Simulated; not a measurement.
Input (SVWN5/def2-TZVPD):

Input:
```yaml
crystal:
  periodic: [false, false, false]
  atoms:
    - {symbol: C, position_ang: [-0.00000000, -0.00000000, -0.51434199]}
    - {symbol: O, position_ang: [0.00000000, 0.00000000, 0.58709802]}
    - {symbol: H, position_ang: [-0.00000000, -0.00000000, -1.61073223]}
basis:
  gaussian:
    orbitals: def2-TZVPD
hamiltonian:
  xc: {name: SVWN5}
total_charge: 1
output: {forces: true}
```

Output:

```
Functional definition: SVWN5
integrals: 0.01 GiB planned
409 factors; their error is unknown
mean field: 0.15 GiB planned
mean field evaluation 1: about -3053.6125 eV, gradient 9.3e1 eV
mean field evaluation 2: about -2976.9176 eV, gradient 1.9e2 eV
mean field evaluation 4: about -3066.3591 eV, gradient 1.3e1 eV
mean field evaluation 8: about -3066.6737 eV, gradient 1.1e-1 eV
mean field evaluation 16: about -3066.6634 eV, gradient 6.0e-5 eV
mean field -3066.66344347 eV, -112.6978028883 hartree, gradient 6.0e-5 eV, S^2 0.000000; 0 other end points of the search recorded, 0 dependent functions left out
the calculation of the forces begins
reference -3066.66346804 eV, -112.6978037913 hartree; 7, 7 occupied and 79, 79 virtual orbitals, 409 factors
Total energy: -3066.66346804 eV, -112.6978037913 hartree
Atom 0 at    -0.000000    -0.000000    -0.514342 Å, force    -0.000000     0.000000    -0.147308 eV/Å
Atom 1 at     0.000000     0.000000     0.587098 Å, force     0.000000    -0.000000     0.648896 eV/Å
Atom 2 at    -0.000000    -0.000000    -1.610732 Å, force     0.000000    -0.000000    -0.501588 eV/Å
Dipole moment:     0.000000    -0.000000    -0.748460 e Å
```
